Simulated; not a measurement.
Nudged elastic band run: CH3NOS

input.yaml

```yaml
crystal:
  periodic: [false, false, false]
  atoms:
    - { symbol: "N", position_ang: [-1.269817, 0.622314, -0.361858] }
    - { symbol: C, position_ang: [-0.284694, 0.91431, 0.371999] }
    - { symbol: S, position_ang: [1.273217, 0.051389, 0.507788] }
    - { symbol: O, position_ang: [0.976647, -1.204866, -0.574731] }
    - { symbol: H, position_ang: [-1.063627, -0.217149, -0.922159] }
    - { symbol: H, position_ang: [-0.299411, 1.798213, 1.033487] }
    - { symbol: H, position_ang: [0.667675, -1.96421, -0.054535] }
basis:
  gaussian: { orbitals: def2-SVP }
hamiltonian:
  xc: b3lyp
  dispersion: d4
neb:
  order_check: false
  images: 5
  f_tol: 0.03
  max_iterations: 60
  initial_path: idpp
  final_atoms:
    - { symbol: "N", position_ang: [-0.88302339, -0.03910942, -0.45266715] }
    - { symbol: C, position_ang: [-0.13631836, 0.67888692, 0.29073571] }
    - { symbol: S, position_ang: [1.43206229, 0.04672863, 0.72530815] }
    - { symbol: O, position_ang: [1.31889904, -1.40052024, -0.09207237] }
    - { symbol: H, position_ang: [-1.78442422, 0.38814634, -0.6687846] }
    - { symbol: H, position_ang: [-0.36195413, 1.67565024, 0.70515949] }
    - { symbol: H, position_ang: [0.41474878, -1.34978147, -0.50768824] }
```

Command:

```bash
$ dft run input.yaml --threads 1 --pin off --max-ram 2048MiB --backend cpu --events-out ev --progress --plain --runs-dir out
```

Output, in part (warnings, iteration lines, the closing report on the highest movable image, with atoms numbered from 0):

```
NEB end point (image 0): max|allowed force component| = 6.044e-3 eV/Å (the criterion of neb.relax_end_points is 1.000e-2)
NEB end point (image 6): max|allowed force component| = 8.457e-3 eV/Å (the criterion of neb.relax_end_points is 1.000e-2)
NEB iter   1: max|band force component| = 3.696e0 eV/Å  barrier→ = 1.9164 eV  barrier← = 1.9546 eV  Δτ_max = 0.1993 Å  (197 SCF iters)
NEB iter   2: max|band force component| = 1.387e0 eV/Å  barrier→ = 1.3970 eV  barrier← = 1.4352 eV  Δτ_max = 0.1954 Å  (175 SCF iters)
NEB iter   3: max|band force component| = 1.674e0 eV/Å  barrier→ = 1.1913 eV  barrier← = 1.2295 eV  Δτ_max = 0.0991 Å  (154 SCF iters)
NEB iter   4: max|band force component| = 1.436e0 eV/Å  barrier→ = 1.0386 eV  barrier← = 1.0768 eV  Δτ_max = 0.0991 Å  (159 SCF iters)
NEB iter   5: max|band force component| = 1.150e0 eV/Å  barrier→ = 0.8741 eV  barrier← = 0.9123 eV  Δτ_max = 0.0827 Å  (157 SCF iters)
NEB iter   6: max|band force component| = 1.008e0 eV/Å  barrier→ = 0.8806 eV  barrier← = 0.9188 eV  CI = image 4  Δτ_max = 0.1007 Å  (156 SCF iters)
NEB iter   7: max|band force component| = 6.286e-1 eV/Å  barrier→ = 0.9710 eV  barrier← = 1.0092 eV  CI = image 4  Δτ_max = 0.1385 Å  (157 SCF iters)
NEB iter   8: max|band force component| = 6.255e-1 eV/Å  barrier→ = 1.0156 eV  barrier← = 1.0538 eV  CI = image 4  Δτ_max = 0.0695 Å  (162 SCF iters)
NEB iter   9: max|band force component| = 2.446e-1 eV/Å  barrier→ = 1.0128 eV  barrier← = 1.0510 eV  CI = image 4  Δτ_max = 0.0157 Å  (157 SCF iters)
NEB iter  10: max|band force component| = 1.306e-1 eV/Å  barrier→ = 1.0095 eV  barrier← = 1.0477 eV  CI = image 4  Δτ_max = 0.0371 Å  (150 SCF iters)
NEB iter  11: max|band force component| = 2.149e-1 eV/Å  barrier→ = 1.0074 eV  barrier← = 1.0456 eV  CI = image 4  Δτ_max = 0.0186 Å  (150 SCF iters)
NEB iter  12: max|band force component| = 7.331e-2 eV/Å  barrier→ = 1.0039 eV  barrier← = 1.0421 eV  CI = image 4  Δτ_max = 0.0186 Å  (144 SCF iters)
NEB iter  13: max|band force component| = 6.691e-2 eV/Å  barrier→ = 1.0024 eV  barrier← = 1.0406 eV  CI = image 4  Δτ_max = 0.0121 Å  (152 SCF iters)
NEB iter  14: max|band force component| = 6.731e-2 eV/Å  barrier→ = 1.0014 eV  barrier← = 1.0396 eV  CI = image 4  Δτ_max = 0.0111 Å  (139 SCF iters)
NEB iter  15: max|band force component| = 6.076e-2 eV/Å  barrier→ = 1.0004 eV  barrier← = 1.0386 eV  CI = image 4  Δτ_max = 0.0101 Å  (138 SCF iters)
NEB iter  16: max|band force component| = 5.292e-2 eV/Å  barrier→ = 0.9995 eV  barrier← = 1.0377 eV  CI = image 4  Δτ_max = 0.0111 Å  (136 SCF iters)
NEB iter  17: max|band force component| = 4.802e-2 eV/Å  barrier→ = 0.9989 eV  barrier← = 1.0371 eV  CI = image 4  Δτ_max = 0.0104 Å  (137 SCF iters)
NEB iter  18: max|band force component| = 5.291e-2 eV/Å  barrier→ = 0.9988 eV  barrier← = 1.0369 eV  CI = image 4  Δτ_max = 0.0052 Å  (138 SCF iters)
NEB iter  19: max|band force component| = 2.983e-2 eV/Å  barrier→ = 0.9984 eV  barrier← = 1.0366 eV  CI = image 4  Δτ_max = 0.0052 Å  (117 SCF iters)
NEB iter  20: max|band force component| = 2.775e-2 eV/Å  barrier→ = 0.9981 eV  barrier← = 1.0363 eV  CI = image 4  Δτ_max = 0.0000 Å  (169 SCF iters)
Total energy: -15449.56050385 eV, -567.7608764281 hartree
Atom 0 at    -1.000194     0.109583    -0.428061 Å, force     0.023656     0.002741    -0.026236 eV/Å
Atom 1 at    -0.197844     0.842899     0.164096 Å, force    -0.011437     0.002224     0.008620 eV/Å
Atom 2 at     1.399045     0.289356     0.761971 Å, force     0.000590    -0.001542    -0.000728 eV/Å
Atom 3 at     1.302821    -1.287783     0.217042 Å, force     0.004701     0.000393     0.004880 eV/Å
Atom 4 at    -1.531255    -0.533757    -0.972653 Å, force    -0.012891    -0.001970     0.016193 eV/Å
Atom 5 at    -0.364258     1.911608     0.418715 Å, force    -0.000053    -0.003260     0.001708 eV/Å
Atom 6 at     0.391676    -1.331904    -0.161120 Å, force    -0.004566     0.001413    -0.004436 eV/Å
Dipole moment:    -0.419795     0.158994    -0.164149 e Å
```

The forces met the threshold. The band force fell under the threshold earlier too, but the program's further tests of the path sent the band on. A vibrational analysis at the climbing image gives one clearly imaginary mode, 976i cm⁻¹: a first-order saddle point.

Final band (atoms are numbered from 1 in the order of the input):

```json
{"image": "0", "path coordinate (Å)": "0.00", "energy (kcal/mol)": "0.0", "angle H5–N1–C2 (°)": "110"}
{"image": "1", "path coordinate (Å)": "0.40", "energy (kcal/mol)": "1.6", "angle H5–N1–C2 (°)": "112"}
{"image": "2", "path coordinate (Å)": "0.80", "energy (kcal/mol)": "5.6", "angle H5–N1–C2 (°)": "117"}
{"image": "3", "path coordinate (Å)": "1.20", "energy (kcal/mol)": "11.9", "angle H5–N1–C2 (°)": "132"}
{"image": "4", "path coordinate (Å)": "1.60", "energy (kcal/mol)": "23.0", "angle H5–N1–C2 (°)": "172"}
{"image": "5", "path coordinate (Å)": "2.06", "energy (kcal/mol)": "6.6", "angle H5–N1–C2 (°)": "138"}
{"image": "6", "path coordinate (Å)": "2.52", "energy (kcal/mol)": "-0.9", "angle H5–N1–C2 (°)": "114"}
```

Run time: 3.9 min on 1 CPU thread of a shared host.
